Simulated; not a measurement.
Input file:

```yaml
crystal:
  periodic: [false, false, false]
  atoms:
    - {symbol: C, position_ang: [0.017315, 0.006369, 0.052328]}
    - {symbol: H, position_ang: [-0.147559, 0.698201, -0.886114]}
    - {symbol: H, position_ang: [-0.070939, -0.017681, 1.138653]}
    - {symbol: H, position_ang: [0.012170, -0.756410, -0.876080]}
basis:
  gaussian: {orbitals: "6-31++G**"}
total_charge: 1
magnetization: {spin_polarized: false, initial_magnetization: 2}
correlation: {method: ccsd, electrons: all}
scf: {lower_state_search: full}
```

```sh
$ dft run in.yaml --threads 1 --pin off --events-out ev --progress --plain --max-ram 2393MiB
```

Output:

```
340 factors; integrals over basis functions are off by at most 2.3e-3 eV
mean field evaluation 1: about -1062.8493 eV, gradient 1.8e1 eV
mean field evaluation 2: about -1062.8543 eV, gradient 1.8e1 eV
mean field evaluation 4: about -1063.8381 eV, gradient 1.1e0 eV
mean field evaluation 8: about -1063.8447 eV, gradient 7.0e-4 eV
mean field evaluation 16: about -1027.5562 eV, gradient 3.9e1 eV
mean field evaluation 32: about -1062.2622 eV, gradient 2.1e1 eV
mean field -1063.84469176 eV, -39.0955713225 hartree, gradient 3.4e-6 eV, S^2 2.000000; 4 other end points of the search recorded, 0 dependent functions left out
mean field evaluation 64: about -1062.8457 eV, gradient 1.5e1 eV
reference -1063.84469176 eV, -39.0955713225 hartree; 5, 3 occupied and 32, 34 virtual orbitals, 340 factors
second order -2.91620673 eV of doubles, -0.09633498 eV of singles
cycle   1  -3.42233491 eV  change   -4.1e-1 eV  update   3.9e-2
cycle   2  -3.55432128 eV  change   -1.3e-1 eV  update   1.4e-2
cycle   3  -3.56144604 eV  change   -7.1e-3 eV  update   4.1e-3
cycle   4  -3.56178044 eV  change   -3.3e-4 eV  update   1.2e-3
cycle   5  -3.56180405 eV  change   -2.4e-5 eV  update   4.0e-4
cycle   6  -3.56192069 eV  change   -1.2e-4 eV  update   1.5e-4
cycle   7  -3.56194255 eV  change   -2.2e-5 eV  update   4.9e-5
cycle   8  -3.56193329 eV  change    9.3e-6 eV  update   2.0e-5
cycle   9  -3.56193499 eV  change   -1.7e-6 eV  update   1.0e-5
cycle  10  -3.56193421 eV  change    7.9e-7 eV  update   4.7e-6
Total energy: -1067.40662597 eV, -39.2264699902 hartree
```

Ran on 1 thread of Intel Xeon, shared host: 0.51 s wall, 0.11 GiB peak host memory.
